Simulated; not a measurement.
Molecule: chloro(dimethoxy)borane, C$_{2}$H$_{6}$BClO$_{2}$ (charge 0, singlet). SMILES: COB(Cl)OC
Coordinates optimised at B3LYP-D3(BJ)/def2-TZVP:
```
B
O 1 1.3469
O 1 1.3469 2 118.24
C 3 1.4227 1 124.35 2 180.00
H 4 1.0879 3 106.98 1 180.00
H 4 1.0910 5 109.48 3 -120.32
H 4 1.0910 5 109.48 6 -119.35
C 2 1.4227 1 124.35 3 -180.00
H 8 1.0879 2 106.98 1 180.00
H 8 1.0910 9 109.48 2 -120.32
H 8 1.0910 9 109.48 10 -119.35
Cl 1 1.8006 2 120.88 8 0.00
```


Wanted: enthalpy of formation at 298 K (from the atomisation energy, B3LYP-D3(BJ)/def2-TZVP harmonic zero-point and thermal terms from the program, and the atoms' enthalpies of formation in the G2/97 table, which holds older values for B and Si; no spin-orbit terms, and no core term in the frozen-core levels), in kcal/mol. Cores are frozen in the correlated levels unless marked. UHF or UKS for open shells. No spin-orbit coupling. No relativistic terms. The coupled-cluster limit lacks core correlation, which all-electron functionals hold. CBS(X,Y): correlation extrapolated as X^-3; Hartree-Fock from the larger set.

```
level                                        program  enthalpy of formation at 298 K (kcal/mol)
-------------------------------------------  -------  -----------------------------------------
PBE0/def2-TZVP                               unnamed                                     -175.9
wB97X-V/def2-TZVPD                           unnamed                                     -177.2
RI-MP2/CBS(aug-cc-pV(T+d)Z,aug-cc-pV(Q+d)Z)  unnamed                                     -204.9
SCS-MP2/STO-3G                               unnamed                                     -149.8
SCS-MP2/6-31G*                               unnamed                                      -93.9
CCSD/CBS(cc-pV(T+d)Z,cc-pV(Q+d)Z)            unnamed                                     -156.0
CCSD(T)/CBS(cc-pV(T+d)Z,cc-pV(Q+d)Z)         unnamed                                     -175.9
```
